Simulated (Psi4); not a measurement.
# CAM-B3LYP/heavy-aug-cc-pVDZ run of CH4MgO (MgMe(OH))

Aim: the energy change on altering one bond length of CH4MgO (MgMe(OH)) at CAM-B3LYP/heavy-aug-cc-pVDZ, from 2 runs. 

The calculation is run with Psi4 1.11.

**1. Starting point**

CH4MgO: 7 atoms, total charge 0, spin state singlet. As SMILES, `[CH3][Mg][OH]`. Geometry: a GFN2-xTB relaxation, a rough one for these elements and not checked as a minimum.

Bond lengths: Mg1–C2 2.068 Å, Mg1–O6 1.695 Å, C2–H3 1.083 Å, C2–H4 1.083 Å, C2–H5 1.083 Å, O6–H7 0.950 Å. Angles: C2–Mg1–O6 131.5°, Mg1–C2–H3 107.7°, Mg1–C2–H4 109.4°, Mg1–C2–H5 110.2°, Mg1–O6–H7 177.1°, H3–C2–H4 109.6°, H3–C2–H5 110.0°, H4–C2–H5 109.9°.

**2. Energy and gradient at CAM-B3LYP/heavy-aug-cc-pVDZ**

Input file input.dat:

```
memory 1.6 GB

molecule {
  0 1
  Mg    -1.19349433     0.59562278    -1.44868294
  C     -0.22565220     0.17379811     2.31449876
  H      1.80569000    -0.05293123     2.41370938
  H     -1.14154576    -1.49418755     3.06933097
  H     -0.79856047     1.82447388     3.38140034
  O      0.31908026    -0.26662146    -4.13678056
  H      1.23448249    -0.78011674    -5.59347595
  units bohr
  no_reorient
  no_com
}

set basis heavy-aug-cc-pVDZ
set scf_type pk

gradient("cam-b3lyp")
print_variables()
```

Command:

```sh
psi4 -n 1 input.dat output.dat
```

output.dat, shortened:

```text
[...]
  Running in c1 symmetry.
[...]
  Nuclear repulsion =   83.942061193777647
[...]
  Multiplicity = 1
[...]
  Nalpha       = 15
  Nbeta        = 15
[...]
    Number of basis functions: 93
[...]
   @RKS iter   1:  -315.23652525628609   -4.65909e-01   1.18969e-02 ADIIS/DIIS
[...]
   @RKS iter  11:  -315.79736103958146   -1.81331e-11   6.99845e-09 DIIS
[...]
    Orbital Energies [Eh]
    ---------------------
    Doubly Occupied:
       1A    -46.865555     2A    -19.153583     3A    -10.206674
       4A     -3.160690     5A     -1.905306     6A     -1.905001
       7A     -1.900395     8A     -0.994253     9A     -0.726499
      10A     -0.521382    11A     -0.437506    12A     -0.436658
      13A     -0.343393    14A     -0.343095    15A     -0.301097
[...]
  @RKS Final Energy:  -315.79736103958146
   => Energetics <=
    Nuclear Repulsion Energy =             83.9420611937776471
    One-Electron Energy =                -604.7316951386497976
    Two-Electron Energy =                 228.7865458648333572
    DFT Exchange-Correlation Energy =     -23.7942729595427238
    Empirical Dispersion Energy =           0.0000000000000000
    VV10 Nonlocal Energy =                  0.0000000000000000
    Total Energy =                       -315.7973610395814603
[...]
 Multipole Moments:
 ------------------------------------------------------------------------------------
     Multipole            Electronic (a.u.)      Nuclear  (a.u.)        Total (a.u.)
 ------------------------------------------------------------------------------------
 L = 1.  Multiply by 2.5417464519 to convert [e a0] to [Debye]
 Dipole X            :         11.1369435          -12.0231368           -0.8861934
 Dipole Y            :         -5.0904557            5.5545287            0.4640730
 Dipole Z            :         33.0278735          -33.3204825           -0.2926090
 Magnitude           :                                                    1.0422680
[...]
  -Total Gradient:
     Atom            X                  Y                   Z
    ------   -----------------  -----------------  -----------------
       1        0.004214050923    -0.003005939305    -0.034327634850
       2        0.014541281385    -0.007831121572     0.008275105810
       3       -0.010578813472     0.000700783813     0.001435812769
       4        0.004277343109     0.008009042927    -0.006789436642
       5        0.001252568103    -0.006159619763    -0.011020201013
       6       -0.015725334378     0.009297537536     0.040835986857
       7        0.001810600115    -0.000900384233     0.001752923640
[...]
```

Run time: 23 s. Hardware: 1 thread of Intel Xeon 6975P-C (Granite Rapids), shared host; peak memory 0.91 GiB.

**3. The distorted shape, same level**

Input file job.json:

```json
{
  "schema_name": "qcschema_input",
  "schema_version": 1,
  "molecule": {
    "schema_name": "qcschema_molecule",
    "schema_version": 2,
    "symbols": ["Mg", "C", "H", "H", "H", "O", "H"],
    "geometry": [-0.33413003, -1.88039844, -3.04903909, 0.6337121, -2.3022231, 0.71414262, 2.6650543, -2.52895244, 0.81335324, -0.28218146, -3.97020876, 1.46897482, -0.79856047, 1.82447388, 3.38140034, 1.17844455, -2.74264267, -5.7371367, 2.09384678, -3.25613795, -7.19383209],
    "molecular_charge": 0,
    "molecular_multiplicity": 1,
    "fix_com": true,
    "fix_orientation": true
  },
  "driver": "gradient",
  "model": {
    "method": "cam-b3lyp",
    "basis": "heavy-aug-cc-pVDZ"
  },
  "keywords": {
    "reference": "rks",
    "scf_type": "pk"
  }
}
```

Command:

```sh
psi4 --qcschema job.json -n 1 --memory 1600MB
```

stdout, shortened:

```text
[...]
  Running in c1 symmetry.
[...]
  Nuclear repulsion =   80.860517247023864
[...]
  Multiplicity = 1
[...]
  Nalpha       = 15
  Nbeta        = 15
[...]
    Number of basis functions: 93
[...]
   @RKS iter   1:  -314.61289409528149   -1.40562e-01   1.33283e-02 DIIS/ADIIS
[...]
   @RKS iter  13:  -315.59657029117636   -2.07478e-11   6.30190e-09 DIIS
[...]
  @RKS Final Energy:  -315.59657029117636
   => Energetics <=
    Nuclear Repulsion Energy =             80.8605172470238642
    One-Electron Energy =                -597.7193201433104832
    Two-Electron Energy =                 224.8997848502450552
    DFT Exchange-Correlation Energy =     -23.6375522451347493
    Empirical Dispersion Energy =           0.0000000000000000
    VV10 Nonlocal Energy =                  0.0000000000000000
    Total Energy =                       -315.5965702911763628
[...]
 Multipole Moments:
 ------------------------------------------------------------------------------------
     Multipole            Electronic (a.u.)      Nuclear  (a.u.)        Total (a.u.)
 ------------------------------------------------------------------------------------
 L = 1.  Multiply by 2.5417464519 to convert [e a0] to [Debye]
 Dipole X            :        -13.5498791           12.8984278           -0.6514514
 Dipole Y            :         65.8149472          -66.2500865           -0.4351393
 Dipole Z            :         78.5891202          -79.7308106           -1.1416904
 Magnitude           :                                                    1.3846271
[...]
  -Total Gradient:
     Atom            X                  Y                   Z
    ------   -----------------  -----------------  -----------------
       1        0.008556118767    -0.014973237028    -0.034835189363
       2        0.020013613617    -0.016566241977     0.014785631752
       3       -0.011760258843    -0.010134789102    -0.014220562079
       4        0.007234863349     0.000153027741    -0.022165829663
       5       -0.011616346100     0.032803402013     0.019301526939
       6       -0.014008918912     0.009661938057     0.035560425148
       7        0.001622373946    -0.000632105752     0.001533222847
[...]
```

The result, in JSON:

```text
{
 "driver": "gradient",
 "model": {
  "method": "cam-b3lyp",
  "basis": "heavy-aug-cc-pVDZ"
 },
 "success": true,
 "return_result": [0.008556118767140686, -0.014973237027882483, -0.03483518936287427, 0.020013613617157644, -0.016566241976986196, 0.014785631752065514, -0.011760258843247412, -0.010134789101757705, -0.014220562078981105, 0.007234863349475554, 0.00015302774113440387, -0.022165829662891323, -0.01161634609986546, 0.03280340201275355, 0.01930152693865856, -0.014008918911699475, 0.009661938056852115, 0.035560425147728364, 0.0016223739456097952, -0.0006321057520567996, 0.001533222846512361],
 "properties": {
  "calcinfo_nbasis": 93,
  "calcinfo_nmo": 93,
  "calcinfo_nalpha": 15,
  "calcinfo_nbeta": 15,
  "calcinfo_natom": 7,
  "nuclear_repulsion_energy": 80.86051724702386,
  "return_energy": -315.59657029117636,
  "return_gradient": [0.008556118767140686, -0.014973237027882483, -0.03483518936287427, 0.020013613617157644, -0.016566241976986196, 0.014785631752065514, -0.011760258843247412, -0.010134789101757705, -0.014220562078981105, 0.007234863349475554, 0.00015302774113440387, -0.022165829662891323, -0.01161634609986546, 0.03280340201275355, 0.01930152693865856, -0.014008918911699475, 0.009661938056852115, 0.035560425147728364, 0.0016223739456097952, -0.0006321057520567996, 0.001533222846512361],
  "scf_one_electron_energy": -597.7193201433105,
  "scf_two_electron_energy": 224.89978485024506,
  "scf_xc_energy": -23.63755224513475,
  "scf_dipole_moment": [-0.6514513565085025, -0.43513926172491324, -1.1416904382308815],
  "scf_total_energy": -315.59657029117636,
  "scf_total_gradient": [0.008556118767140686, -0.014973237027882483, -0.03483518936287427, 0.020013613617157644, -0.016566241976986196, 0.014785631752065514, -0.011760258843247412, -0.010134789101757705, -0.014220562078981105, 0.007234863349475554, 0.00015302774113440387, -0.022165829662891323, -0.01161634609986546, 0.03280340201275355, 0.01930152693865856, -0.014008918911699475, 0.009661938056852115, 0.035560425147728364, 0.0016223739456097952, -0.0006321057520567996, 0.001533222846512361],
  "scf_iterations": 13
 }
}
```

It took 24 s on 1 thread of Intel Xeon 6975P-C (Granite Rapids), shared host; peak memory 0.91 GiB.

**4. What came out**

Level: CAM-B3LYP/heavy-aug-cc-pVDZ.

| quantity | value |
| --- | --- |
| first shape: total energy | -315.79736 Eh |
| first shape: dipole moment | 2.65 D |
| first shape: HOMO energy | -8.19 eV |
| first shape: LUMO energy | -0.87 eV |
| first shape: HOMO–LUMO gap | 7.33 eV |
| first shape: largest force on an atom | 2.300 eV/Å |
| distorted shape: total energy | -315.59657 Eh |
| distorted shape: dipole moment | 3.52 D |
| distorted shape: HOMO energy | -7.40 eV |
| distorted shape: LUMO energy | -2.27 eV |
| distorted shape: HOMO–LUMO gap | 5.13 eV |
| distorted shape: largest force on an atom | 2.046 eV/Å |
| energy change with the C2–H5 bond stretched from 1.083 to 2.708 Å | 5.464 eV |

In words: One bond (distorted shape) is far stretched, which a spin-restricted single reference describes badly; a broken-symmetry solution may lie lower. With the C2–H5 bond stretched from 1.083 to 2.708 Å the energy rises by 5.46 eV (527 kJ/mol). The first shape isn't relaxed at this level, so the change isn't measured from a minimum. A restricted reference can't describe the breaking bond well at this length. The largest force (first shape) is 2.30 eV/Å: the shape isn't a stationary point for this species at this level.
